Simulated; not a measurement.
input.yaml

```yaml
crystal:
  lattice:
    - [3.9516213748, 0.0, 0.0]
    - [-1.9758106874, 3.4222044967, 0.0]
    - [0.0, 0.0, 12.6944269189]
  atoms:
    - { symbol: Nd, position: [0.0, 0.0, 0.0], spin: 3.855 }
    - { symbol: Nd, position: [0.0, 0.0, 0.5], spin: 3.874 }
    - { symbol: Nd, position: [0.3333333333, 0.6666666667, 0.75], spin: 3.825 }
    - { symbol: Nd, position: [0.6666666667, 0.3333333333, 0.25], spin: 3.825 }
hamiltonian:
  xc: rpbe
  pseudopotentials:
    kind: paw
    paw:
      Nd: "pseudopotentials/Nd.paw"
basis:
  ecutwfc: 420
  fft_grid_basis: typed
kpoints:
  mp_grid: { grid: [13, 13, 4], shift: [0, 0, 0] }
magnetization:
  spin_polarized: true
scf:
  occupations: { method: fermi_dirac, width: 0.05 }
output:
  stress: true
```

Terminal output

```
band count auto-derived: 59 (N_el = 56.0; filled up to band 28; 43 by the electrons, moments and atoms)
Engine: dft, aarch64-unknown-linux-gnu
Pseudopotentials: kind: paw
Pseudopotential: Nd, paw, valence charge 14, recommended cutoff 420 eV (normal) 
Functional definition: RPBE
  parameter kappa = 0.804
  parameter beta = 0.06672455060314922
  exchange = rpbe_x(kappa = kappa, mu = beta*pi^2/3)
  correlation = pbe_c(beta = beta)
Crystal: 4 atoms, lattice volume = 171.670 Å³
Basis set: ecut = 420 eV, 3379 PW (Γ)
Bands: 59, of which v1, the nominal top of the filled ones, is band 28 counted from 1 (27 counted from 0)
Symmetry: 12 space group operations
Space group: P-3m1 (ITA 164), of the structure as read, at distance tolerance 5.6e-5 Å
Magnetic group: BNS 164.85 (UNI 1315), of the structure as read, at distance tolerance 5.6e-5 Å
k-points: 77 of 676
Non-local potential: Nd, projectors of the file, l = 0: 3, l = 1: 2, l = 2: 2, l = 3: 3
PAW form: soft (Blöchl's): semilocal exchange-correlation on the pseudo side does not see the compensation charge
PAW frozen core: Nd, regenerated for the run's functional, and the local potential with it (the file was generated under x = pbe(κ = 0.804, μ = 0.2195149727645171), c = pbe(β = 0.06672455060314922))
PAW one-centre angular grid: Nd, 590 points (default); XC on 64 Gauss nodes
Initial density: superposition of atomic densities (chi_scale 0.1, normalization cell)
Starting moments: Σ|m| = 15.379 μB on 4 of 4 sites
Initial wavefunctions: pseudopotential atomic-orbital guess
Functional: x = rpbe, c = pbe(β = 0.06672455060314922)
iter 1 solved again at ethr=1.48e-4 eV; its pass at ethr=3.10e-3 eV (dr2=8.31e-2 eV) is discarded
SCF iter   1: F=—  HF=-29358.547499 eV  |F-HF|=—  |Δ(HF+E_count)|=         —  Δρ=5.34e-2 (↑5.34e-2 ↓4.70e-2)  dr2=8.27e-2  dr2_m=3.94e0  M=15.946 μB ∫|m|=15.946 μB  β_m=0.30  ethr=1.48e-4  ⟨swp⟩=2.0  Hψ=42869  notcnv=0
Mixer restart at iter 1: flushing history
spin=Collinear: Kerker preconditioning applied to the charge; magnetization (m = ρ↑ − ρ↓) channel mixes plain (no charge-response kernel on spin).
SCF iter   2: F=—  HF=-29360.464529 eV  |F-HF|=—  |Δ(HF+E_count)|=         —  Δρ=4.10e-2 (↑4.10e-2 ↓3.30e-2)  dr2=1.03e-1  dr2_m=2.11e0  M=16.214 μB ∫|m|=16.214 μB  β_m=0.30  ethr=1.48e-4  ⟨swp⟩=2.8  Hψ=18784  notcnv=0
...
SCF iter  38: F=—  HF=-29364.470349 eV  |F-HF|=—  |Δ(HF+E_count)|=   1.49e-8  Δρ=9.77e-7 (↑9.77e-7 ↓5.42e-7)  dr2=2.80e-9  dr2_m=5.53e-10  M=17.307 μB ∫|m|=17.307 μB  β_m=0.97  ethr=9.33e-12  ⟨swp⟩=2.2  Hψ=13800  notcnv=0  defer=792
SCF iter  39: F=-29364.470349 eV  HF=-29364.470349 eV  |F-HF|=2.89e-8  |Δ(HF+E_count)|=   8.71e-9  Δρ=3.26e-6 (↑3.26e-6 ↓2.30e-7)  dr2=2.87e-8  dr2_m=4.16e-9  M=17.307 μB ∫|m|=17.307 μB  ethr=5.01e-12  ⟨swp⟩=1.7  Hψ=25098  notcnv=0
SCF 1 converged in 39 iterations: F = -29364.470349 eV  dr2 = 2.87e-8
Symmetry: 4 space group operations
k-points: 189 of 676
Initial density: read from a saved state, or passed on in memory by an earlier SCF of this step, an earlier step, the calling program or the single point that the run made first
Starting moments: Σ|m| = 15.379 μB on 4 of 4 sites; this step starts from the density that it was given
Initial wavefunctions: those read from a saved state, or passed on in memory by an earlier step or the calling program
iter 1 solved again at ethr=5.13e-11 eV; its pass at ethr=1.79e-6 eV (dr2=2.88e-8 eV) is discarded
SCF iter   1: F=—  HF=-29364.470349 eV  |F-HF|=—  |Δ(HF+E_count)|=         —  Δρ=3.26e-6 (↑3.26e-6 ↓2.31e-7)  dr2=2.88e-8  dr2_m=4.16e-9  M=17.307 μB ∫|m|=17.307 μB  ethr=5.13e-11  ⟨swp⟩=1.0  Hψ=122842  notcnv=0
spin=Collinear: Kerker preconditioning applied to the charge; magnetization (m = ρ↑ − ρ↓) channel mixes plain (no charge-response kernel on spin).
SCF iter   2: F=—  HF=-29364.470351 eV  |F-HF|=—  |Δ(HF+E_count)|=   1.39e-6  Δρ=1.52e-4 (↑1.52e-4 ↓2.52e-6)  dr2=6.85e-5  dr2_m=8.93e-6  M=17.307 μB ∫|m|=17.307 μB  β_m=0.30  ethr=5.13e-11  ⟨swp⟩=7.7  Hψ=57952  notcnv=0
SCF iter   3: F=—  HF=-29364.470384 eV  |F-HF|=—  |Δ(HF+E_count)|=   3.35e-5  Δρ=7.97e-4 (↑7.97e-4 ↓5.71e-6)  dr2=1.66e-3  dr2_m=2.51e-4  M=17.306 μB ∫|m|=17.306 μB  β_m=0.17  ethr=5.13e-11  ⟨swp⟩=4.1  Hψ=55191  notcnv=0  recentre
SCF iter   4: F=—  HF=-29364.470349 eV  |F-HF|=—  |Δ(HF+E_count)|=   3.47e-5  Δρ=3.94e-5 (↑3.94e-5 ↓1.81e-6)  dr2=5.39e-6  dr2_m=6.14e-7  M=17.307 μB ∫|m|=17.307 μB  β_m=0.11  ethr=5.13e-11  ⟨swp⟩=4.2  Hψ=47524  notcnv=0
SCF iter   5: F=—  HF=-29364.470349 eV  |F-HF|=—  |Δ(HF+E_count)|=   7.96e-8  Δρ=4.58e-6 (↑4.58e-6 ↓1.83e-6)  dr2=4.16e-7  dr2_m=8.56e-9  M=17.307 μB ∫|m|=17.307 μB  β_m=0.14  ethr=5.13e-11  ⟨swp⟩=2.0  Hψ=29232  notcnv=0
SCF iter   6: F=—  HF=-29364.470349 eV  |F-HF|=—  |Δ(HF+E_count)|=   1.72e-8  Δρ=2.62e-6 (↑2.62e-6 ↓1.30e-6)  dr2=1.00e-7  dr2_m=3.62e-9  M=17.307 μB ∫|m|=17.307 μB  β_m=0.17  ethr=5.13e-11  ⟨swp⟩=1.1  Hψ=45468  notcnv=0
SCF iter   7: F=-29364.470349 eV  HF=-29364.470349 eV  |F-HF|=3.33e-9  |Δ(HF+E_count)|=   9.51e-9  Δρ=2.07e-6 (↑2.07e-6 ↓5.01e-7)  dr2=5.63e-9  dr2_m=2.22e-9  M=17.307 μB ∫|m|=17.307 μB  ethr=5.13e-11  ⟨swp⟩=1.0  Hψ=46280  notcnv=0
SCF 2 converged in 7 iterations: F = -29364.470349 eV  dr2 = 5.63e-9
Symmetry: 6 space group operations
k-points: 115 of 676
iter 1 solved again at ethr=5.13e-11 eV; its pass at ethr=1.79e-6 eV (dr2=2.87e-8 eV) is discarded
SCF iter   1: F=—  HF=-29364.470349 eV  |F-HF|=—  |Δ(HF+E_count)|=         —  Δρ=3.26e-6 (↑3.26e-6 ↓2.29e-7)  dr2=2.88e-8  dr2_m=4.16e-9  M=17.307 μB ∫|m|=17.307 μB  ethr=5.13e-11  ⟨swp⟩=1.0  Hψ=74613  notcnv=0
spin=Collinear: Kerker preconditioning applied to the charge; magnetization (m = ρ↑ − ρ↓) channel mixes plain (no charge-response kernel on spin).
SCF iter   2: F=—  HF=-29364.471774 eV  |F-HF|=—  |Δ(HF+E_count)|=   1.42e-3  Δρ=6.78e-4 (↑6.78e-4 ↓6.75e-5)  dr2=9.71e-4  dr2_m=1.85e-4  M=17.293 μB ∫|m|=17.293 μB  ethr=1.79e-6  ⟨swp⟩=1.0  Hψ=53227  notcnv=0
SCF iter   3: F=—  HF=-29364.571853 eV  |F-HF|=—  |Δ(HF+E_count)|=   1.00e-1  Δρ=5.78e-4 (↑5.78e-4 ↓4.64e-4)  dr2=3.92e-4  dr2_m=2.63e-4  M=17.072 μB ∫|m|=17.072 μB  ethr=1.79e-6  ⟨swp⟩=1.5  Hψ=51151  notcnv=0
SCF iter   4: F=—  HF=-29364.574266 eV  |F-HF|=—  |Δ(HF+E_count)|=   2.41e-3  Δρ=2.13e-4 (↑2.13e-4 ↓3.83e-5)  dr2=1.65e-4  dr2_m=1.68e-5  M=17.038 μB ∫|m|=17.038 μB  ethr=1.57e-6  ⟨swp⟩=1.0  Hψ=38968  notcnv=0
SCF iter   5: F=—  HF=-29364.574288 eV  |F-HF|=—  |Δ(HF+E_count)|=   2.22e-5  Δρ=5.01e-5 (↑5.01e-5 ↓6.79e-6)  dr2=9.37e-6  dr2_m=9.62e-7  M=17.040 μB ∫|m|=17.040 μB  ethr=4.26e-7  ⟨swp⟩=1.0  Hψ=28061  notcnv=0
SCF iter   6: F=—  HF=-29364.574289 eV  |F-HF|=—  |Δ(HF+E_count)|=   5.29e-7  Δρ=1.97e-5 (↑1.97e-5 ↓1.26e-6)  dr2=1.58e-6  dr2_m=1.49e-7  M=17.040 μB ∫|m|=17.040 μB  ethr=2.38e-8  ⟨swp⟩=1.0  Hψ=28061  notcnv=0
```

The calculation hadn't finished when its time ran out.

With an open f shell the SCF can settle in more than one state.
